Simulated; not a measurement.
Stretching the Si1–H2 bond in H3Si (SMILES [SiH3]) (multiplicity 2 held, fragments rigid). Energies count from the point at 1.483 Å.
Geometry at that point (charge 0, multiplicity 2):
```xyz
4

Si    -0.00039     0.00004     0.08029
H     -0.57434     1.28816    -0.37811
H      1.40563    -0.14537    -0.36779
H     -0.82582    -1.14333    -0.37817
```

R- and RO- levels are restricted; in cc, def2 and unpolarised 6-31G sets they are followed outwards from rest. U- levels take the lowest unrestricted solution at each point, which mixes spins at long bonds. Active spaces are followed from a long bond inwards. Curves can end on different states.

Correlated levels freeze the cores.

Programs: an electronic-structure code (Gaussian basis) for Hartree–Fock, density functionals and correlated methods.

| level | energy at R = 4.745 Å (kcal/mol) |
|---|---|
| RO-PBE/cc-pV(T+d)Z | 80.49 |
| U-PBE/cc-pV(T+d)Z | 80.15 |
| RO-r2SCAN/cc-pV(T+d)Z | … |
| RO-wB97X-V/cc-pV(T+d)Z | 80.41 |
| U-MP2/cc-pV(T+d)Z | 82.22 |
| U-SCS-MP2/cc-pV(T+d)Z | 83.15 |
| U-CCSD/cc-pV(T+d)Z | 79.12 |
| FIC-NEVPT4(SD) on CASSCF(3,3)/cc-pV(T+d)Z | 78.42 |
| FIC-MRCISD+Q on CASSCF(3,3)/cc-pV(T+d)Z | 78.27 |

**Question.** Fill in the missing entries.

**Answer.** 
- RO-r2SCAN/cc-pV(T+d)Z, energy at R = 4.745 Å (kcal/mol): 86.04

Doubts at one or more of the structures used: a spin-contaminated determinant (U-PBE/cc-pV(T+d)Z, U-MP2/cc-pV(T+d)Z, U-SCS-MP2/cc-pV(T+d)Z, U-CCSD/cc-pV(T+d)Z); T1 above 0.05 (U-CCSD/cc-pV(T+d)Z).

The program is an electronic-structure code.
